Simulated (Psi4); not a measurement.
# Si2H5 (SMILES [SiH2][SiH3]): U-wB97X-D/def2-QZVPD (density fitting, sweep point 6)

What is the vertical doublet–quartet gap of Si2H5 at U-wB97X-D/def2-QZVPD (density fitting, sweep point 6)? 

The results are computed with Psi4 1.11.

**1. The system as given**

The species is Si2H5 (7 atoms), meant as a doublet with charge 0. As SMILES, `[SiH2][SiH3]`. The coordinates come from a PBE0-D4/def2-TZVP relaxation.

Bond lengths: Si1–Si2 2.324 Å, Si1–H3 1.489 Å, Si1–H4 1.488 Å, Si2–H5 1.487 Å, Si2–H6 1.490 Å, Si2–H7 1.487 Å. Angles: Si1–Si2–H5 109.0°, Si1–Si2–H6 112.7°, Si1–Si2–H7 109.0°, Si2–Si1–H3 114.5°, Si2–Si1–H4 114.5°, H5–Si2–H6 108.5°, H5–Si2–H7 109.1°, H6–Si2–H7 108.5°, H3–Si1–H4 109.9°.

**2. A single-point energy at U-wB97X-D/def2-QZVPD (density fitting, sweep point 6)**

calc.in

```
memory 1600 MB

molecule system {
  0 2
  Si    -0.209600    -1.361200    -0.191100
  Si     0.357900     0.889200    -0.062000
  H     -0.002600    -2.123900     1.070300
  H     -1.573600    -1.624600    -0.725600
  H      0.210000     1.502800    -1.408000
  H     -0.495800     1.643100     0.898600
  H      1.774900     1.006800     0.372200
  symmetry c1
}

set {
  basis def2-QZVPD
  reference uks
  puream true
  scf_type df
  dft_radial_points 99
  dft_spherical_points 590
  maxiter 150
}

energy_value = energy("wb97x-d")
```

Launch:

```sh
$ psi4 calc.in calc.out -n 1
```

calc.out, cut to the lines that bear on the results:

```text
[...]
  Running in c1 symmetry.
[...]
  Nuclear repulsion =   82.797384022765954
[...]
  Multiplicity = 2
[...]
  Nalpha       = 17
  Nbeta        = 16
[...]
    Number of basis functions: 317
[...]
   @DF-UKS iter   1:  -581.91529663595850   -5.87281e-01   1.26958e-03 DIIS/ADIIS
[...]
   @DF-UKS iter   7:  -581.96119649686739   -9.93972e-07   6.99719e-07 DIIS
[...]
   @S^2 Observed:                7.534004601E-01
[...]
    Orbital Energies [Eh]
    ---------------------
    Alpha Occupied:
       1A    -66.266212     2A    -66.260022     3A     -5.396685
       4A     -5.391556     5A     -3.744866     6A     -3.738683
       7A     -3.738623     8A     -3.735426     9A     -3.734869
      10A     -3.734791    11A     -0.665998    12A     -0.594140
      13A     -0.453254    14A     -0.441760    15A     -0.426159
      16A     -0.389934    17A     -0.290780
    Alpha Virtual:
      18A      0.043970    19A      0.049101    20A      0.065121
      21A      0.079973    22A      0.083310    23A      0.084157
      24A      0.097068    25A      0.101239    26A      0.103188
[...]
  @DF-UKS Final Energy:  -581.96119649686739
   => Energetics <=
    Nuclear Repulsion Energy =             82.7973840227659537
    One-Electron Energy =                -970.3164552782741339
    Two-Electron Energy =                 336.9942729269922665
    DFT Exchange-Correlation Energy =     -31.4344984872373239
    Empirical Dispersion Energy =          -0.0018996811141484
    VV10 Nonlocal Energy =                  0.0000000000000000
    Total Energy =                       -581.9611964968673874
[...]
 Multipole Moments:
 ------------------------------------------------------------------------------------
     Multipole            Electronic (a.u.)      Nuclear  (a.u.)        Total (a.u.)
 ------------------------------------------------------------------------------------
 L = 1.  Multiply by 2.5417464519 to convert [e a0] to [Debye]
 Dipole X            :          0.3879599           -0.3934292           -0.0054692
 Dipole Y            :         -1.3355142            1.3612984            0.0257841
 Dipole Z            :         -0.7099367            0.7220243            0.0120876
 Magnitude           :                                                    0.0289973
[...]
```

Run time: 55 s. Hardware: 1 thread of AMD EPYC 9R45 (Zen 5), shared host; peak memory 1.3 GiB.

**3. The quartet, same level**

calc.dat

```
memory 1.6 GB

molecule m {
  0 4
  Si    -0.209600    -1.361200    -0.191100
  Si     0.357900     0.889200    -0.062000
  H     -0.002600    -2.123900     1.070300
  H     -1.573600    -1.624600    -0.725600
  H      0.210000     1.502800    -1.408000
  H     -0.495800     1.643100     0.898600
  H      1.774900     1.006800     0.372200
  symmetry c1
}

set basis def2-QZVPD
set reference uks
set puream true
set scf_type df
set dft_radial_points 99
set dft_spherical_points 590
set maxiter 150

e = energy('wb97x-d')
```

Launch:

```sh
$ psi4 -i calc.dat -o calc.out -n 1
```

calc.out, cut to the lines that bear on the results:

```text
[...]
  Running in c1 symmetry.
[...]
  Nuclear repulsion =   82.797384022765954
[...]
  Multiplicity = 4
[...]
  Nalpha       = 18
  Nbeta        = 15
[...]
    Number of basis functions: 317
[...]
   @DF-UKS iter   1:  -581.67921099380317   -3.51196e-01   1.17707e-03 DIIS/ADIIS
[...]
   @DF-UKS iter  10:  -581.72366916548549   -1.55183e-07   2.19084e-07 DIIS
[...]
   @S^2 Observed:                3.755095110E+00
[...]
    Orbital Energies [Eh]
    ---------------------
    Alpha Occupied:
       1A    -66.307184     2A    -66.296601     3A     -5.432546
       4A     -5.422994     5A     -3.781033     6A     -3.779261
       7A     -3.772531     8A     -3.772221     9A     -3.765283
      10A     -3.764063    11A     -0.704705    12A     -0.615206
      13A     -0.476480    14A     -0.458149    15A     -0.446200
      16A     -0.443993    17A     -0.312561    18A     -0.147236
    Alpha Virtual:
      19A      0.034318    20A      0.045651    21A      0.063963
      22A      0.075735    23A      0.077808    24A      0.086059
      25A      0.090855    26A      0.098815    27A      0.102195
[...]
  @DF-UKS Final Energy:  -581.72366916548549
   => Energetics <=
    Nuclear Repulsion Energy =             82.7973840227659537
    One-Electron Energy =                -969.2405769724889524
    Two-Electron Energy =                 336.1344171328364041
    DFT Exchange-Correlation Energy =     -31.4129936674848231
    Empirical Dispersion Energy =          -0.0018996811141484
    VV10 Nonlocal Energy =                  0.0000000000000000
    Total Energy =                       -581.7236691654854894
[...]
 Multipole Moments:
 ------------------------------------------------------------------------------------
     Multipole            Electronic (a.u.)      Nuclear  (a.u.)        Total (a.u.)
 ------------------------------------------------------------------------------------
 L = 1.  Multiply by 2.5417464519 to convert [e a0] to [Debye]
 Dipole X            :          0.3613606           -0.3934292           -0.0320686
 Dipole Y            :         -1.4021460            1.3612984           -0.0408477
 Dipole Z            :         -0.7065279            0.7220243            0.0154964
 Magnitude           :                                                    0.0541947
[...]
```

Wall time 75 s (1 thread of AMD EPYC 9R45 (Zen 5), shared host); peak memory 1.4 GiB.

**4. Results**

At U-wB97X-D/def2-QZVPD (density fitting, sweep point 6):

| quantity | value |
| --- | --- |
| doublet: total energy | -581.96120 Eh |
| doublet: dipole moment | 0.07 D |
| doublet: HOMO energy (highest over α and β) | -7.91 eV |
| doublet: LUMO energy (lowest over α and β) | -1.38 eV |
| doublet: dispersion energy | -4.99 kJ/mol |
| doublet: ⟨S²⟩ | 0.753 |
| quartet: total energy | -581.72367 Eh |
| quartet: dipole moment | 0.14 D |
| quartet: HOMO energy (highest over α and β) | -4.01 eV |
| quartet: dispersion energy | -4.99 kJ/mol |
| quartet: ⟨S²⟩ | 3.755 |
| vertical energy of the quartet above the doublet | 6.463 eV |

In words: At this shape the quartet lies 6.46 eV (624 kJ/mol) above the doublet.
